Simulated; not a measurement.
## Nudged elastic band run: C₂H₄Cl₂

The input (input.yaml):

```yaml
crystal:
  periodic: [false, false, false]
  atoms:
    - { symbol: Cl, position_ang: [-1.766386, -1.068762, 0.375101] }
    - { symbol: C, position_ang: [-0.631722, 0.181293, -0.200284] }
    - { symbol: Cl, position_ang: [-0.637208, 0.261175, -1.982056] }
    - { symbol: H, position_ang: [-1.034928, 1.140087, 0.147512] }
    - { symbol: C, position_ang: [0.758313, -0.08024, 0.317956] }
    - { symbol: H, position_ang: [1.438445, 0.713984, -0.022515] }
    - { symbol: H, position_ang: [1.12509, -1.047326, -0.053121] }
    - { symbol: H, position_ang: [0.748395, -0.100212, 1.417408] }
basis:
  gaussian: { orbitals: def2-SVP }
hamiltonian:
  xc: pbe0
  dispersion: d4
neb:
  order_check: false
  images: 3
  f_tol: 0.03
  max_iterations: 60
  climbing: false
  final_atoms:
    - { symbol: Cl, position_ang: [-1.54638075, -1.36492842, 1.99231298] }
    - { symbol: C, position_ang: [-0.11222424, 0.66083138, -0.69745149] }
    - { symbol: Cl, position_ang: [-0.70749029, 0.12639475, -2.22030195] }
    - { symbol: H, position_ang: [-0.71884704, 1.45424448, -0.25149757] }
    - { symbol: C, position_ang: [0.97965664, 0.16490514, -0.11695842] }
    - { symbol: H, position_ang: [1.30251431, 0.56142696, 0.84892672] }
    - { symbol: H, position_ang: [1.57572329, -0.62232791, -0.58506857] }
    - { symbol: H, position_ang: [-0.77295291, -0.98054738, 1.0300393] }
  initial_path:
    images:
      - { positions_ang: [[-1.766386, -1.068762, 0.375101], [-0.631722, 0.181293, -0.200284], [-0.637208, 0.261175, -1.982056], [-1.034928, 1.140087, 0.147512], [0.758313, -0.08024, 0.317956], [1.438445, 0.713984, -0.022515], [1.12509, -1.047326, -0.053121], [0.748395, -0.100212, 1.417408]] }
      - { positions_ang: [[-1.67571401, -0.95182236, 0.65111911], [-0.5607802, 0.25949756, -0.28544248], [-0.74192871, 0.06019005, -1.9789815], [-0.96333137, 1.22994971, 0.00029675], [0.79501229, -0.05711241, 0.26307569], [1.41106522, 0.75740898, 0.2938794], [1.27781675, -0.86022349, -0.23674164], [0.45785903, -0.43788904, 1.29279568]] }
      - { positions_ang: [[-1.58504202, -0.83488273, 0.92713723], [-0.48983839, 0.33770213, -0.37060095], [-0.84664943, -0.1407949, -1.97590699], [-0.89173475, 1.31981242, -0.14691851], [0.83171158, -0.03398481, 0.20819537], [1.38368545, 0.80083395, 0.61027379], [1.4305435, -0.67312098, -0.42036229], [0.16732305, -0.77556608, 1.16818335]] }
      - { positions_ang: [[-1.56571139, -1.09990557, 1.4597251], [-0.30103131, 0.49926676, -0.53402622], [-0.77706986, -0.00720008, -2.09810447], [-0.80529089, 1.38702845, -0.19920804], [0.90568411, 0.06546016, 0.04561848], [1.34309988, 0.68113046, 0.72960026], [1.50313339, -0.64772445, -0.50271543], [-0.30281493, -0.87805673, 1.09911132]] }
      - { positions_ang: [[-1.54638075, -1.36492842, 1.99231298], [-0.11222424, 0.66083138, -0.69745149], [-0.70749029, 0.12639475, -2.22030195], [-0.71884704, 1.45424448, -0.25149757], [0.97965664, 0.16490514, -0.11695842], [1.30251431, 0.56142696, 0.84892672], [1.57572329, -0.62232791, -0.58506857], [-0.77295291, -0.98054738, 1.0300393]] }
```

Run as:

```bash
$ dft run input.yaml --threads 2 --pin off --max-ram 3072MiB --backend cpu --events-out ev --progress --plain --runs-dir out
```

Output, in part (warnings, iteration lines, the closing report on the highest movable image, with atoms numbered from 0):

```
NEB end point (image 0): max|allowed force component| = 2.148e-3 eV/Å (the criterion of neb.relax_end_points is 1.000e-2)
NEB end point (image 4): max|allowed force component| = 2.961e-2 eV/Å (the criterion of neb.relax_end_points is 1.000e-2)
NEB iter   1: max|band force component| = 4.122e0 eV/Å  barrier→ = 2.3525 eV  barrier← = 1.4313 eV  Δτ_max = 0.2000 Å  (125 SCF iters)
NEB iter   2: max|band force component| = 1.244e0 eV/Å  barrier→ = 1.6766 eV  barrier← = 0.7555 eV  Δτ_max = 0.1199 Å  (87 SCF iters)
NEB iter   3: max|band force component| = 1.202e0 eV/Å  barrier→ = 1.2856 eV  barrier← = 0.3645 eV  Δτ_max = 0.0547 Å  (86 SCF iters)
NEB iter   4: max|band force component| = 3.994e-1 eV/Å  barrier→ = 1.2998 eV  barrier← = 0.3787 eV  Δτ_max = 0.0132 Å  (86 SCF iters)
NEB iter   5: max|band force component| = 1.493e-1 eV/Å  barrier→ = 1.2988 eV  barrier← = 0.3776 eV  Δτ_max = 0.0082 Å  (79 SCF iters)
NEB iter   6: max|band force component| = 2.654e-2 eV/Å  barrier→ = 1.3010 eV  barrier← = 0.3799 eV  Δτ_max = 0.0000 Å  (151 SCF iters)
Total energy: -27163.27953128 eV, -998.2321108424 hartree
Atom 0 at    -1.688677    -0.696973     1.045847 Å, force    -0.399095     1.185160    -1.417085 eV/Å
Atom 1 at    -0.508129     0.321228    -0.356158 Å, force    -1.142472    -0.832058     0.934045 eV/Å
Atom 2 at    -0.873179    -0.244434    -1.950137 Å, force    -0.004887     0.046521     0.122482 eV/Å
Atom 3 at    -0.868992     1.342339    -0.215711 Å, force    -0.086744     0.064451     0.000373 eV/Å
Atom 4 at     0.816104    -0.075835     0.217544 Å, force    -0.532159    -0.956925     1.000793 eV/Å
Atom 5 at     1.290999     0.724916     0.805264 Å, force    -0.069063     0.004103    -0.172361 eV/Å
Atom 6 at     1.522166    -0.558704    -0.476450 Å, force    -0.224215     0.175855    -0.017390 eV/Å
Atom 7 at     0.309707    -0.812538     0.929802 Å, force     2.458636     0.312892    -0.450857 eV/Å
Dipole moment:     0.385827     0.315622    -0.139791 e Å
```

It converged. No image climbed, so the highest image needn't sit at the top of the path. A band with more images between the same ends climbed to 2.50 eV, so this one has probably stepped over the top. So few images can step over the top or miss a turn of the path. The orbitals stay closed-shell, which can raise the energy where a bond breaks towards radicals; this wasn't checked here.

Final band (atoms are numbered from 1 in the order of the input):

```csv
image,path coordinate (Å),energy (eV),Cl1–C2 (Å),C5–H8 (Å),Cl1–H8 (Å)
0,0.00,0.00,1.78,1.10,2.89
1,0.98,0.15,1.79,1.10,2.63
2,1.96,1.30,2.10,1.14,2.01
3,2.94,1.24,2.86,1.97,1.32
4,3.92,0.92,3.66,2.39,1.29
```

Time of the run: 37 s on 2 threads of Arm Neoverse V1 (shared host), peak memory 0.17 GiB.
